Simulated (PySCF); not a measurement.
An unknown is described by computed data only.

Formula: C4H2N2.

| Item | Value |
| --- | --- |
| Dipole | 4.54 D [CAM-B3LYP/def2-SVPD] |
| Triplet | lowest triplet excitation (Tamm–Dancoff): 3.37 eV [TDA CAM-B3LYP/def2-SVPD] |
| Rotational structure | rotational constants A, B, C: 6.455, 3.020, 2.057 GHz [GFN2-xTB] |
| 13C NMR | chemical shifts (computed TMS as zero) by class: 158.0 (1 C), 117.9 (2 C), 103.3 (1 C) ppm [GIAO PBE0/pcSseg-1] |
| UV, first state | lowest singlet excitation: 5.97 eV (208 nm, f = 0.299) [TDDFT CAM-B3LYP/def2-SVPD] |
| XPS | C1s 292.2, C1s 293.1 (×2), C1s 293.9, N1s 405.8 (×2) eV [ΔSCF SCAN, pcX-2 on the ionised atom, pcseg-1 elsewhere, spin-free X2C] |
| Couplings | largest of the computed one-bond spin–spin couplings (means over like bonds): 13C–1H +176.9 (×2), 13C–13C +100.6 (×2), 13C–13C +87.1, 15N–13C -21.9 (×2) Hz [B3LYP/pcJ-1] |

Electronic properties: PySCF, gas phase, density fitting. Levels stand in brackets. Geometry: GFN2-xTB; no solvent, vibrations or thermal averaging. NMR values are class means; diastereotopic atoms form classes of their own.

Task: Propose a structure and show how it fits.

Result: Numbering: `[CH2:1]=[C:2]([C:3]#[N:4])[C:5]#[N:6]`. Its formula, C4H2N2, gives 5 degrees of unsaturation: 0 rings and 5 π bonds in the structure found. 4 carbons fall into 3 classes; from least to most shielded: terminal =CH2 carbon [C1] (158.0 ppm), nitrile carbon [C3/C5] (117.9 ppm, 2 C), fully substituted alkene carbon [C2] (103.3 ppm). The couplings run between: +176.9 Hz, terminal =CH2 carbon [C1] and its hydrogen (with 1 like pair); +100.6 Hz, fully substituted alkene carbon [C2] and nitrile carbon [C3] (with 1 like pair); +87.1 Hz, terminal =CH2 carbon [C1] and fully substituted alkene carbon [C2]; -21.9 Hz, nitrile nitrogen [N4] and nitrile carbon [C3] (with 1 like pair). The core levels belong to: C1s 292.2 eV, terminal =CH2 carbon [C1]; C1s 293.1 eV, nitrile carbon [C3/C5]; C1s 293.9 eV, fully substituted alkene carbon [C2]; N1s 405.8 eV, nitrile nitrogen [N4/N6]. The hole state at 292.2 eV has ⟨S²⟩ = 0.82 against 0.75, so that value is less sure. The hole state at 293.9 eV has ⟨S²⟩ = 0.82 against 0.75, so that value is less sure. The hole state at 293.1 eV has ⟨S²⟩ = 0.83 against 0.75, so that value is less sure. S1 is mainly HOMO→LUMO (weight 0.94); the largest Löwdin shares of the orbital it empties are 0.25 on the terminal =CH2 carbon, 0.21 on the fully substituted alkene carbon and 0.15 on each of 2 atoms of one kind (nitrile nitrogen), of the orbital it fills 0.35 on the terminal =CH2 carbon, 0.22 on the fully substituted alkene carbon and 0.09 on each of 2 atoms of one kind (nitrile nitrogen). The optimised geometry has point group C2v and is an asymmetric top. Structure: `C=C(C#N)C#N`. Computed isomers that give other values at the same levels: `N#C/C=C\C#N` (rotational constant A: 7.543 GHz; this holds for the one conformer computed); `N#C/C=C/C#N` (13C chemical shifts (computed TMS as zero) by class: 127.7 (2 C), 120.8 (2 C) ppm); `[H]/N=C(\C#C)C#N` (13C chemical shifts (computed TMS as zero) by class: 139.7 (1 C), 119.8 (1 C), 91.6 (1 C), 82.1 (1 C) ppm). The assignments are read from this structure; whether some other isomer fits the data as well wasn't checked.

Time and hardware: 7 timed runs behind this (inputs of 8 atoms) took 5 to 20 s of wall time each (median 15 s), on one thread (processor not recorded). Among them: PBE0/pcSseg-1 NMR shielding (3 runs), 5 to 18 s each; TDDFT CAM-B3LYP/def2-SVPD, 11 s; B3LYP/pcJ-1 indirect spin-spin coupling, 16 s. The times give a sense of scale, and aren't a controlled comparison.
